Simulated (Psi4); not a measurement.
**BH2F (SMILES BF) at PBE/6-31G(d) (spherical functions, sweep point 3)**

Aim: the vertical ionisation energy of BH2F at PBE/6-31G* (spherical functions, sweep point 3), from 2 runs. 

The results are computed with Psi4 1.11.

### 1 Starting point

BH2F: 4 atoms, total charge 0, spin state singlet. SMILES: `BF`. The coordinates come from a PBE0-D4/def2-TZVP relaxation.

Bond lengths: B1–F2 1.317 Å, B1–H3 1.197 Å, B1–H4 1.198 Å. Angles: F2–B1–H3 117.8°, F2–B1–H4 117.8°, H3–B1–H4 124.4°.

### 2 The energy at PBE/6-31G(d) (spherical functions, sweep point 3)

Input file input.in:

```
memory 1600 mb

molecule m {
  B     -0.027300    -0.004000    -0.030800
  F      1.061200    -0.296700     0.649900
  H     -1.012500    -0.649100     0.186200
  H      0.034200     0.889600    -0.825600
  symmetry c1
}

set {
  basis                6-31G*
  puream               true
  scf_type             pk
  dft_radial_points    99
  dft_spherical_points 590
}

e, wfn = energy("pbe", return_wfn=True)
```

The run is started by

```console
psi4 -i input.in -o input.out -n 1
```

input.out (excerpt; [...] marks lines left out):

```text
[...]
  Running in c1 symmetry.
[...]
  Nuclear repulsion =   27.175758468175218
[...]
  Multiplicity = 1
[...]
  Nalpha       = 8
  Nbeta        = 8
[...]
    Number of basis functions: 32
[...]
   @RKS iter   1:  -125.72723973606624   -3.64669e-01   9.15404e-03 ADIIS/DIIS
[...]
   @RKS iter   7:  -125.76943346445442   -2.95218e-09   2.53256e-07 DIIS
[...]
    Orbital Energies [Eh]
    ---------------------
    Doubly Occupied:
       1A    -24.286337     2A     -6.557593     3A     -1.114146
       4A     -0.495320     5A     -0.410370     6A     -0.398604
       7A     -0.391538     8A     -0.273160
[...]
  @RKS Final Energy:  -125.76943346445442
   => Energetics <=
    Nuclear Repulsion Energy =             27.1757584681752178
    One-Electron Energy =                -227.2325653101721628
    Two-Electron Energy =                  89.4140996458694417
    DFT Exchange-Correlation Energy =     -15.1267262683269230
    Empirical Dispersion Energy =           0.0000000000000000
    VV10 Nonlocal Energy =                  0.0000000000000000
    Total Energy =                       -125.7694334644544227
[...]
 Multipole Moments:
 ------------------------------------------------------------------------------------
     Multipole            Electronic (a.u.)      Nuclear  (a.u.)        Total (a.u.)
 ------------------------------------------------------------------------------------
 L = 1.  Multiply by 2.5417464519 to convert [e a0] to [Debye]
 Dipole X            :          1.7769580           -1.8791707           -0.1022127
 Dipole Y            :         -0.4780024            0.5054210            0.0274186
 Dipole Z            :          1.1114577           -1.1752995           -0.0638418
 Magnitude           :                                                    0.1235920
[...]
```

It took 2.3 s on 1 thread of AMD EPYC 9R45 (Zen 5), shared host; peak memory 0.42 GiB.

### 3 The doublet cation, same level

Input file calc.inp:

```
memory 1600 mb

molecule system {
  1 2
  B     -0.027300    -0.004000    -0.030800
  F      1.061200    -0.296700     0.649900
  H     -1.012500    -0.649100     0.186200
  H      0.034200     0.889600    -0.825600
  units angstrom
  symmetry c1
}

set basis 6-31G*
set reference uks
set puream true
set scf_type pk
set dft_radial_points 99
set dft_spherical_points 590
set maxiter 150

e, wfn = energy("pbe", return_wfn=True)
print_variables()
```

The run is started by

```console
psi4 -n 1 calc.inp calc.out
```

calc.out (excerpt; [...] marks lines left out):

```text
[...]
  Running in c1 symmetry.
[...]
  Nuclear repulsion =   27.175758468175218
[...]
  Multiplicity = 2
[...]
  Nalpha       = 8
  Nbeta        = 7
[...]
    Number of basis functions: 32
[...]
   @UKS iter   1:  -125.32282215681394    3.97487e-02   3.07876e-03 DIIS/ADIIS
[...]
   @UKS iter   8:  -125.33129856498070   -8.49639e-10   3.88388e-07 DIIS
[...]
   @S^2 Observed:                7.530840525E-01
[...]
    Orbital Energies [Eh]
    ---------------------
    Alpha Occupied:
       1A    -24.672323     2A     -6.938913     3A     -1.479626
       4A     -0.852070     5A     -0.786875     6A     -0.761226
       7A     -0.743398     8A     -0.658714
    Alpha Virtual:
       9A     -0.390141    10A     -0.184383    11A     -0.178119
      12A     -0.101419    13A      0.069122    14A      0.092007
      15A      0.102398    16A      0.189840    17A      0.492497
      18A      0.511277    19A      0.761201    20A      0.773538
      21A      0.812077    22A      0.971564    23A      0.989859
      24A      1.081597    25A      1.175475    26A      1.367768
[...]
  @UKS Final Energy:  -125.33129856498070
   => Energetics <=
    Nuclear Repulsion Energy =             27.1757584681752178
    One-Electron Energy =                -221.4814956354718447
    Two-Electron Energy =                  83.7061376778971464
    DFT Exchange-Correlation Energy =     -14.7316990755812114
    Empirical Dispersion Energy =           0.0000000000000000
    VV10 Nonlocal Energy =                  0.0000000000000000
    Total Energy =                       -125.3312985649806990
[...]
 Multipole Moments:
 ------------------------------------------------------------------------------------
     Multipole            Electronic (a.u.)      Nuclear  (a.u.)        Total (a.u.)
 ------------------------------------------------------------------------------------
 L = 1.  Multiply by 2.5417464519 to convert [e a0] to [Debye]
 Dipole X            :          0.6207298           -1.8791707           -1.2584409
 Dipole Y            :         -0.1669377            0.5054210            0.3384834
 Dipole Z            :          0.3882440           -1.1752995           -0.7870555
 Magnitude           :                                                    1.5223997
[...]
```

It took 3.3 s on 1 thread of AMD EPYC 9R45 (Zen 5), shared host; peak memory 0.42 GiB.

### 4 Outcome

At PBE/6-31G* (spherical functions, sweep point 3):

```
                                          quantity          value
                        singlet BH2F: total energy  -125.76943 Eh
                       singlet BH2F: dipole moment         0.31 D
                         singlet BH2F: HOMO energy       -7.43 eV
                         singlet BH2F: LUMO energy       -1.72 eV
                       singlet BH2F: HOMO–LUMO gap        5.71 eV
                      doublet cation: total energy  -125.33130 Eh
doublet cation: HOMO energy (highest over α and β)      -17.92 eV
 doublet cation: LUMO energy (lowest over α and β)      -16.42 eV
                              doublet cation: ⟨S²⟩          0.753
vertical ionisation energy (to the doublet cation)      11.922 eV
```

In words: Removing an electron at fixed nuclei costs 11.92 eV (1150 kJ/mol). The negative HOMO energy of the first species, 7.43 eV, lies 4.49 eV below that difference.
